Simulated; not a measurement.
**How the elastic constant C11 of zinc-blende AlP moves with the method**

No measured value is used here.

| level (code) | value (GPa) | cell (Å³/atom) |
|---|---|---|
| LDA | 133 | 20.05 |
| BLYP | 122 | 21.50 |
| PBE | 125 | 20.88 |
| PBEsol | 128 | 20.46 |
| revPBE | 123 | 21.19 |
| RPBE | 122 | 21.29 |
| PBE-D3(BJ) | 131 | 20.26 |
| B3LYP (VWN-RPA form) | 135 | 20.99 |
| PBE0 | 138 | 20.49 |
| Hartree–Fock | 155 | 21.23 |

PBE-D3(BJ): the dispersion coefficients are held fixed in the derivatives. Each level is taken at its own relaxed cell. K meshes differ between the levels. The program's density-functional and Hartree–Fock values are scalar-relativistic unless marked +SOC, with PAW data made under PBE.

The program is a code for electronic structure.
